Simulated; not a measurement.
Relaxed structures of CHOS₂ (charge +1), singlet (PBE0-D4/def2-TZVP; forces vanish, vibrations not checked; lower isomers may exist, and structures with a doubtful reference or unclear bonds are left out; Å). Program: an electronic-structure code. Basis: def2-TZVPP. Cores are frozen in the correlated methods.

**Question.** Rank them by CCSD(T) energy, lowest first, and give each one's height above the lowest. Links in brackets join atoms within 1.22 times the sum of their covalent radii (1.1 for two metals). (Judge from chemistry; the value comes from the calculation.)
A.
CHOS₂ ([OH][S][C][S]), total charge +1
```
5
angstrom
S -1.0657 1.4754 0.0321
C -0.5535 0.0895 0.3017
O 1.1293 -1.6348 -0.4294
S -0.0818 -1.4507 0.6112
H 1.9874 -1.5295 0.0165
```
B.
CHOS₂ ([OH][C]1[S][S]1), total charge +1
```
5
angstrom
S 1.2451 -1.0231 -0.1871
C -0.1487 -0.1449 0.1172
O -0.6774 0.9873 -0.0512
S -0.6138 -1.5756 0.8313
H -0.1214 1.6330 -0.5265
```
C.
CHOS₂ ([SH][C]1[O][S]1), total charge +1
```
5
angstrom
S -0.7517 1.2520 -0.1124
C -0.1431 -0.2603 0.1558
O 0.9350 -0.8981 -0.0944
S -0.3998 -1.7786 0.8088
H 0.3595 1.6851 -0.7577
```

**Answer.** The calculation gives: B (0.000 eV), A (0.303 eV), C (1.250 eV). Heights count from the lowest.

T1 diagnostic: at most 0.022. The restricted Hartree–Fock reference is unstable towards an unrestricted one at one or more of these structures.

For scale, one of the runs: CCSD(T)/def2-TZVPP, 160 basis functions, launched by `dft run in.yaml --threads 2 --pin off --events-out ev --progress --plain --max-ram 4352MiB`. The run took 35 s on 2 CPU threads of an Arm Neoverse V1 (shared host), with 1.1 GiB of host memory at its peak.
